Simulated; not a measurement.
This script makes the interaction energy of a dimer with the counterpoise correction of CH2S2, SMILES S=CS with the DFT code, driven from Python.

The script, `dimer_ch2s2.py`:
```python
"""Interaction energy of two CH2S2 molecules, with the counterpoise correction."""

import dft as az

FIRST = [
    ("S", (-1.4126, 0.4319, 0.8102)),
    ("C", (-0.3799, -0.4357, -0.0885)),
    ("S", (1.2203, 0.1289, -0.4318)),
    ("H", (-0.5582, -1.4102, -0.5067)),
    ("H", (1.1303, 1.2851, 0.2169)),
]
SECOND = [
    ("S", (-2.105, 1.8088, 3.2554)),
    ("C", (-1.9404, 3.2724, 3.932)),
    ("S", (-2.7162, 3.6738, 5.4268)),
    ("H", (-1.3376, 4.0833, 3.5642)),
    ("H", (-3.3268, 2.5086, 5.6142)),
]

def energy(atoms, ghosts=()):
    molecule = az.Crystal.molecule()
    for symbol, xyz in atoms:
        molecule = molecule.atom(symbol, xyz)
    calc = (
        molecule.calculation()
        .basis(gaussian="def2-SVP")
        .functional("pbe0")
    )
    deck = calc.input()
    if ghosts:
        deck = deck.set(az.key.basis.gaussian.ghost_atoms, [{"symbol": s, "position_ang": list(xyz)} for s, xyz in ghosts])
    return az.Session.from_dict(deck).plan().execute().report["free_energy_ev"]


def main() -> None:
    # ghost atoms carry the functions of the partner
    both = energy(FIRST + SECOND)
    alone = energy(FIRST) + energy(SECOND)
    ghosted = energy(FIRST, SECOND) + energy(SECOND, FIRST)
    print(f"dimer {both:.6f} eV")
    print(f"interaction, uncorrected   {(both - alone):8.3f} eV")
    print(f"interaction, counterpoise  {(both - ghosted):8.3f} eV")
    print(f"basis-set superposition    {(alone - ghosted):8.3f} eV")


if __name__ == "__main__":
    main()
```

How large is the interaction at this pose, and how much of it is basis-set superposition?

Uncorrected it is 0.245 eV, with the counterpoise correction 0.291 eV; the difference, 0.05 eV, is the superposition error. In this basis both values are repulsive.

The output:

```console
$ python dimer_ch2s2.py
dimer -45446.139557 eV
interaction, uncorrected      0.245 eV
interaction, counterpoise     0.291 eV
basis-set superposition       0.046 eV
```

Reading the output:
- Total energies depend on the basis set; only differences at equal settings carry meaning.
- The dimer is a generated trial pose of unrelaxed monomers, not a minimum, so the figure is no binding energy, and the basis set is small.
- This level lacks the dispersion part of the attraction (electrostatics and induction are there), which can decide the sign where the interaction is weak.
- Hardware and time: 16 s on 1 thread of Arm Neoverse V1 (shared host), peak memory 0.32 GiB.
